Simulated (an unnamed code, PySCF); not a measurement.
Wanted: the gas-phase enthalpy of formation of [SiH3]c1ccoc1 [furan-3-ylsilane] at 298 K. Reaction (SMILES): [SiH3]c1ccoc1 + 5 C (CH4) + O (H2O) -> 2 C=C (C2H4) [ethene] + CC (C2H6) [ethane] + 2 CO (CH4O) [methanol] + C[SiH3] [methylsilane]; bond separation energy.

Each molecule is optimised on its own at B3LYP-D3(BJ)/def2-TZVP (unnamed code). Cores are frozen in the correlated levels unless marked. Open shells are spin-unrestricted. No spin-orbit coupling. No relativistic terms. CBS(X,Y): correlation extrapolated as X^-3; Hartree-Fock from the larger set. [CCSD(T)-MP2]/basis is that difference in the basis named. Unstable Hartree-Fock reference: [SiH3]c1ccoc1. Thermal terms are rigid-rotor harmonic-oscillator values from B3LYP-D3(BJ) frequencies (unnamed code or PySCF) at 298.15 K and 1 atm. 1 Eh = 627.5095 kcal/mol. PBE is always shown; the other two functionals were drawn at random. The atomisation route leaves out scalar relativity and anharmonic zero-point terms, the atoms' spin-orbit terms, and in the frozen-core level the core correlation. Atomic data: G2/97 table in ASE, which holds older values for B and Si.

Tabulated enthalpies of formation of the partners: C (CH4) -17.8 kcal/mol, ATcT 1.112; C=C (C2H4) 12.6 kcal/mol, ATcT 1.112; CC (C2H6) -20.0 kcal/mol, ATcT 1.112; CO (CH4O) -48.0 kcal/mol, ATcT 1.112; C[SiH3] -7.0 kcal/mol, G2/97 table; O (H2O) -57.8 kcal/mol, ATcT 1.112. G2/97 and CRC values are older and not checked against later work.

```
level                                                                   computed ΔH of the reaction (kcal/mol)  ΔHf by atomisation and measured atoms (kcal/mol)
----------------------------------------------------------------------  --------------------------------------  ------------------------------------------------
PBE/def2-TZVPD (unnamed code)                                                                                   52.7                                             -31.5
r2SCAN-D4/def2-TZVPD (unnamed code + dftd4)                                                                     54.7                                              -8.6
wB97X-V/def2-TZVPD (unnamed code)                                                                               48.8                                              -5.0
RI-MP2/CBS(cc-pV(T+d)Z,cc-pV(Q+d)Z)+[CCSD(T)-MP2]/cc-pV(T+d)Z (unnamed code)                                    49.4                                              -0.8
```

Problem. Derive ΔHf from the reaction at each level, and compare how far the levels part by the two routes.

Solution. 
The partners sum to 49.0 kcal/mol (products minus other reactants), so ΔHf = (49.0 - ΔH):
- PBE/def2-TZVPD: -3.7
- r2SCAN-D4/def2-TZVPD: -5.7
- wB97X-V/def2-TZVPD: 0.2
- RI-MP2/CBS(cc-pV(T+d)Z,cc-pV(Q+d)Z)+[CCSD(T)-MP2]/cc-pV(T+d)Z: -0.4
All levels span 5.9 kcal/mol by the reaction and 30.7 by atomisation; without PBE they span 5.9 and 7.8. The target has no sound value in the tables used.
